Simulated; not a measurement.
Compare A (`OC1=CCO1`) with its isomer B (`C=COC=O`).

Computed with an electronic-structure code on PBE0-D4/def2-TZVP structures; ΔE is electronic, products minus reactants. CCSD(T)/CBS is the MP2 limit (def2-TZVPP, def2-QZVPP) plus CCSD(T) − MP2 in def2-TZVPP, frozen cores. Functionals use def2-TZVPP. One conformer a species, not always the lowest.

Problem. Which isomer does CCSD(T)/CBS put lower? Give the gap. (An estimate is asked.)

Solution. The calculation gave: B, by 98.9 kJ/mol.

Problem. Give E(B) − E(A) in kJ/mol with r2SCAN-D4, MP2/def2-TZVPP, CCSD(T)/def2-SVP, B2PLYP, CCSD/def2-TZVPP, ωB97M-V, PBE-D4. (Best estimate.)

Solution. The calculation gave: r2SCAN-D4 -99.4, MP2/def2-TZVPP -94.0, CCSD(T)/def2-SVP -120.4, B2PLYP -110.8, CCSD/def2-TZVPP -101.7, ωB97M-V -96.5, PBE-D4 -94.0. None reverses the order clearly.

Problem. Does the order hold for the free energy at 298.15 K (harmonic terms from PBE0-D4)? (Best estimate.)

Solution. The program gave: Yes: G(B) − G(A) = -104.1 kJ/mol, for one conformer each.

Largest T1 diagnostic: 0.015.

Leaving LDA and LC-ωPBE aside and taking each functional with its dispersion term where it has one, the values, not all of them listed here, spread over 39.6 kJ/mol, from BLYP-D4 to PBE-QIDH. LDA lies +22.3 kJ/mol from PBE without D4. In def2-TZVPP, CCSD(T) changes the Hartree–Fock value by +22.4 kJ/mol (the triples alone add −0.4 kJ/mol) and MP2 changes it by +30.5 kJ/mol.

Wall times of runs on species here (9 atoms): BLYP-D4/def2-TZVPP single point (2 runs), 2.5 to 3.7 s each; CCSD(T)/def2-SVP single point (2 runs), 4.9 to 7 s each; wB97M-V/def2-TZVPP single point (2 runs), 12 to 16 s each; PBE0-D4/def2-TZVP vibrational analysis (2 runs), 2.3 to 3.8 min each. They ran on 2 threads of Arm Neoverse V1 or Intel Xeon Platinum 8259CL. The hosts were shared, so the times are rough. The program was a development build.
